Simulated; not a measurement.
Ideal-gas functions of C2H2ClFO2 (`O=COC(F)Cl`) at 800 K and 1 bar, from a frequency run at PBE0-D4/def2-TZVP.

Molar mass 112.49 g/mol, point group C1 (symmetry number 1), electronic degeneracy 1, moments of inertia 111.89, 235.435, 307.182 u Å². Harmonic wavenumbers (cm⁻¹, unscaled): 40, 208, 249, 387, 432, 517, 766, 846, 1031, 1045, 1165, 1187, 1332, 1367, 1402, 1853, 3086, 3157.

Use S(trans) = R[1.5 ln M + 2.5 ln T − 1.1517]; rotational temperatures θ = 24.2544 K / I; S(rot) = R[ln(√π/σ · √(T³/θAθBθC)) + 1.5]; for each mode x = 1.438777 ν̃/T, S = R[x/(eˣ − 1) − ln(1 − e⁻ˣ)] and H = RT x/(eˣ − 1); 1 cm⁻¹ = 0.0119627 kJ/mol; R = 8.31446 J/(mol·K).

Q: By hand: the entropy, in J/(mol·K).

A: Translation 188.3. Rotation: θ = 0.2168, 0.103, 0.079 K, giving 127.0. Vibration, mode by mode: 30.20, 16.54, 15.06, 11.49, 10.62, 9.21, 6.28, 5.58, 4.28, 4.19, 3.54, 3.43, 2.79, 2.66, 2.53, 1.33, 0.21, 0.19, in all 130.1. Electronic 0.0. Sum 445.4 J/(mol·K).

Q: By hand: H − E and G − E in kJ/mol, counted from the electronic energy.

A: Zero-point energy ½ × 20070 × 0.0119627 = 120.0; thermal vibration 50.2; translation, rotation and pV give 4 RT = 26.6. H − E = 196.8 kJ/mol, and G − E = 196.8 − 800 × 445.4/1000 = -159.5 kJ/mol.

Vibration gives 29 % of the entropy, 30.2 J/(mol·K) of it from the mode under 150 cm⁻¹: soft modes count most, and the harmonic formula is weakest for them. The sum counts one conformer and one mirror image; others add a mixing term.

Wall-clock times of runs on this molecule (8 atoms): PBE0-D4/def2-TZVP relaxation, 73 s; PBE0-D4/def2-TZVP vibrational analysis, 90 s. They ran on 4 threads of Intel Xeon Platinum 8488C. The hosts were shared, and the program was a development build.
